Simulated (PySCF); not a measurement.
C2H6S, charge -1, doublet, at the geometry of the source list (a state made from the parent by changing its charge; the spin is typed, not shown lowest) (a gas-phase anion, which may not be bound at this level), with bond 7-3 at 2.4 times its length; PySCF with CASSCF(3,3)/STO-3G.

The PySCF input:
```python
from pyscf import gto, scf, mcscf
import numpy

mol = gto.Mole()
mol.atom = '''
    C     1.29300000    0.41710000    0.22150000
    S     0.02680000    0.52700000   -1.07460000
    C    -1.29150000   -0.40520000   -0.24540000
    H     1.53740000   -0.62620000    0.40090000
    H     2.16600000    0.94740000   -0.14280000
    H     0.92390000    0.88610000    1.12960000
    H    -0.47550000   -2.83544000    0.23220000
    H    -2.13930000   -0.42450000   -0.92220000
    H    -1.56480000    0.09620000    0.67950000
'''
mol.basis = 'sto-3g'
mol.charge = -1
mol.spin = 1
mol.verbose = 4
mol.build()

mf = scf.ROHF(mol)
mf.kernel()
mc = mcscf.CASSCF(mf, 3, 3)
mc.kernel()
occ = numpy.linalg.eigvalsh(mc.fcisolver.make_rdm1(mc.ci, mc.ncas, mc.nelecas))[::-1]
ss = mc.fcisolver.spin_square(mc.ci, mc.ncas, mc.nelecas)[0]
print('natural occupations', occ.round(4), ' <S^2>', round(ss, 4))
```

Predict the main parts of the log of this PySCF run.


```
PySCF version 2.14.0

[INPUT] verbose = 4
[INPUT] num. atoms = 9
[INPUT] num. electrons = 35
[INPUT] charge = -1
[INPUT] spin (= nelec alpha-beta = 2S) = 1
[INPUT] symmetry False subgroup None
[INPUT] Mole.unit = angstrom
[INPUT] Symbol           X                Y                Z      unit          X                Y                Z       unit  Magmom
[INPUT]  1 C      1.293000000000   0.417100000000   0.221500000000 AA    2.443415879063   0.788204766556   0.418574336591 Bohr   0.0
[INPUT]  2 S      0.026800000000   0.527000000000  -1.074600000000 AA    0.050644660138   0.995885667646  -2.030699693458 Bohr   0.0
[INPUT]  3 C     -1.291500000000  -0.405200000000  -0.245400000000 AA   -2.440581289876  -0.765717025674  -0.463738790968 Bohr   0.0
[INPUT]  4 H      1.537400000000  -0.626200000000   0.400900000000 AA    2.905264943906  -1.183346499203   0.757591203338 Bohr   0.0
[INPUT]  5 H      2.166000000000   0.947400000000  -0.142800000000 AA    4.093146785808   1.790326530413  -0.269852890588 Bohr   0.0
[INPUT]  6 H      0.923900000000   0.886100000000   1.129600000000 AA    1.745917966486   1.674486318977   2.134634630309 Bohr   0.0
[INPUT]  7 H     -0.475500000000  -2.835440000000   0.232200000000 AA   -0.898564772231  -5.358205042637   0.438794406124 Bohr   0.0
[INPUT]  8 H     -2.139300000000  -0.424500000000  -0.922200000000 AA   -4.042691098282  -0.802188739878  -1.742705432074 Bohr   0.0
[INPUT]  9 H     -1.564800000000   0.096200000000   0.679500000000 AA   -2.957043439719   0.181791653183   1.284068901642 Bohr   0.0

nuclear repulsion = 107.424948648118
number of shells = 17
number of NR pGTOs = 75
number of NR cGTOs = 25
basis = sto-3g
ecp = {}

******** <class 'pyscf.scf.rohf.ROHF'> ********
method = ROHF
initial guess = minao
damping factor = 0
level_shift factor = 0
DIIS = <class 'pyscf.scf.diis.CDIIS'>
diis_start_cycle = 1
diis_space = 8
diis_damp = 0
SCF conv_tol = 1e-09
SCF conv_tol_grad = None
SCF max_cycles = 50
direct_scf = True
direct_scf_tol = 1e-13
num. doubly occ = 17  num. singly occ = 1
Set gradient conv threshold to 3.16228e-05
init E= -470.945954203231
  HOMO = -0.0385542358168764  LUMO = 0.284812519355143  gap/eV = 8.79926
cycle= 1 E= -470.986023747893  delta_E= -0.0401  |g|= 0.255  |ddm|=  2.5
  HOMO = 0.317477110242422  LUMO = 0.637707315791289  gap/eV = 8.71391
cycle= 2 E= -471.06458179423  delta_E= -0.0786  |g|= 0.118  |ddm|= 0.739
  HOMO = 0.290056480575262  LUMO = 0.693558631215361  gap/eV = 10.97985
cycle= 3 E= -471.079884707374  delta_E= -0.0153  |g|= 0.055  |ddm|= 0.275
  HOMO = 0.240893588257071  LUMO = 0.701727585542093  gap/eV = 12.53993
cycle= 4 E= -471.088772478062  delta_E= -0.00889  |g|= 0.0376  |ddm|= 0.34
  HOMO = 0.168213281348745  LUMO = 0.719332222381214  gap/eV = 14.99671
cycle= 5 E= -471.07312338141  delta_E= 0.0156  |g|= 0.0506  |ddm|= 0.576
  HOMO = 0.178289913826313  LUMO = 0.716918953911293  gap/eV = 14.65684
cycle= 6 E= -471.087495185218  delta_E= -0.0144  |g|= 0.0361  |ddm|= 0.666
  HOMO = 0.194707403043045  LUMO = 0.713905246237315  gap/eV = 14.12809
cycle= 7 E= -471.088454033087  delta_E= -0.000959  |g|= 0.0187  |ddm|= 0.0533
  HOMO = 0.18622735660846  LUMO = 0.716432711066518  gap/eV = 14.42762
cycle= 8 E= -471.089709588252  delta_E= -0.00126  |g|= 0.00473  |ddm|= 0.116
  HOMO = 0.183584472932017  LUMO = 0.717188017577712  gap/eV = 14.52009
cycle= 9 E= -471.08966869609  delta_E= 4.09e-05  |g|= 0.00544  |ddm|= 0.0173
  HOMO = 0.18129191491879  LUMO = 0.717292782273585  gap/eV = 14.58533
cycle= 10 E= -471.089743474597  delta_E= -7.48e-05  |g|= 0.00349  |ddm|= 0.0157
  HOMO = 0.179940074840186  LUMO = 0.717576469022968  gap/eV = 14.62983
cycle= 11 E= -471.089781649252  delta_E= -3.82e-05  |g|= 0.00207  |ddm|= 0.0126
  HOMO = 0.178644564533818  LUMO = 0.717837677426921  gap/eV = 14.67219
cycle= 12 E= -471.089799029364  delta_E= -1.74e-05  |g|= 0.000911  |ddm|= 0.0105
  HOMO = 0.177426485842222  LUMO = 0.718040876037297  gap/eV = 14.71087
cycle= 13 E= -471.089803376059  delta_E= -4.35e-06  |g|= 0.000128  |ddm|= 0.00738
  HOMO = 0.177193486027058  LUMO = 0.718077560979255  gap/eV = 14.71821
cycle= 14 E= -471.089803467347  delta_E= -9.13e-08  |g|= 1.65e-05  |ddm|= 0.00113
  HOMO = 0.177185130927112  LUMO = 0.718079871813255  gap/eV = 14.71850
cycle= 15 E= -471.089803467961  delta_E= -6.13e-10  |g|= 8.75e-06  |ddm|= 0.000186
  HOMO = 0.177178824203585  LUMO = 0.71808120075179  gap/eV = 14.71870
Extra cycle  E= -471.089803466894  delta_E= 1.07e-09  |g|= 2.67e-05  |ddm|= 0.000202
converged SCF energy = -471.089803466894

******** <class 'pyscf.mcscf.mc1step.CASSCF'> ********
CAS (2e+1e, 3o), ncore = 16, nvir = 6
max_cycle_macro = 50
max_cycle_micro = 4
conv_tol = 1e-07
conv_tol_grad = None
orbital rotation max_stepsize = 0.02
orbital rotation threshold for CI restart = 0.01
augmented hessian ah_max_cycle = 30
augmented hessian ah_conv_tol = 1e-12
augmented hessian ah_linear dependence = 1e-14
augmented hessian ah_level shift = 1e-08
augmented hessian ah_start_tol = 2.5
augmented hessian ah_start_cycle = 3
augmented hessian ah_grad_trust_region = 3
kf_trust_region = 3
kf_interval = 4
ci_response_space = 4
ci_grad_trust_region = 3
with_dep4 0
natorb = False
canonicalization = True
sorting_mo_energy = False
ao2mo_level = 2
internal_rotation = False
******** <class 'pyscf.fci.direct_spin1.FCISolver'> ********
max. cycles = 50
conv_tol = 1e-08
davidson only = False
linear dependence = 1e-12
level shift = 0.001
max iter space = 12
nroots = 1
pspace_size = 400
spin = None
CASCI E = -471.089992277427  S^2 = 0.7500000
Set conv_tol_grad to 0.000316228
macro iter   1 ( 21 JK    4 micro), CASSCF E = -471.091038452309  dE = -1.04617488e-03  S^2 = 0.7500000
               |grad[o]|=0.00105  |grad[c]|=0.0212  |ddm|=0.00477  |maxRot[o]|=0.241
macro iter   2 ( 21 JK    4 micro), CASSCF E = -471.096599219200  dE = -5.56076689e-03  S^2 = 0.7500000
               |grad[o]|=0.00479  |grad[c]|=0.0428  |ddm|=0.0251  |maxRot[o]|=0.285
macro iter   3 ( 21 JK    4 micro), CASSCF E = -471.101520910429  dE = -4.92169123e-03  S^2 = 0.7500000
               |grad[o]|=0.0137  |grad[c]|=0.0373  |ddm|=0.0377  |maxRot[o]|=0.158
macro iter   4 ( 21 JK    4 micro), CASSCF E = -471.105063813749  dE = -3.54290332e-03  S^2 = 0.7500000
               |grad[o]|=0.0125  |grad[c]|=0.0115  |ddm|=0.00728  |maxRot[o]|=0.159
macro iter   5 ( 12 JK    3 micro), CASSCF E = -471.106842255538  dE = -1.77844179e-03  S^2 = 0.7500000
               |grad[o]|=0.00776  |grad[c]|=0.0221  |ddm|=0.00878  |maxRot[o]|=0.149
macro iter   6 ( 17 JK    4 micro), CASSCF E = -471.107081589066  dE = -2.39333528e-04  S^2 = 0.7500000
               |grad[o]|=0.00395  |grad[c]|=0.00478  |ddm|=0.00181  |maxRot[o]|= 0.04
macro iter   7 ( 11 JK    3 micro), CASSCF E = -471.107342508243  dE = -2.60919177e-04  S^2 = 0.7500000
               |grad[o]|=0.00292  |grad[c]|=0.00346  |ddm|=0.000822  |maxRot[o]|=0.0579
macro iter   8 (  5 JK    2 micro), CASSCF E = -471.107344717329  dE = -2.20908538e-06  S^2 = 0.7500000
               |grad[o]|=0.000318  |grad[c]|=5.37e-05  |ddm|=0.000118  |maxRot[o]|=0.00535
macro iter   9 (  1 JK    1 micro), CASSCF E = -471.107344717339  dE = -1.02886588e-11  S^2 = 0.7500000
               |grad[o]|=2.68e-05  |grad[c]|=3.32e-06  |ddm|=2e-06  |maxRot[o]|=    0
1-step CASSCF converged in   9 macro (130 JK  29 micro) steps
CASSCF canonicalization
Density matrix diagonal elements [1.96979697 1.00000784 0.03019519]
CASSCF energy = -471.107344717339
CASCI E = -471.107344717339  E(CI) = -1.41281714095237  S^2 = 0.7500000
natural occupations [1.9698 1.     0.0302]  <S^2> 0.75
```
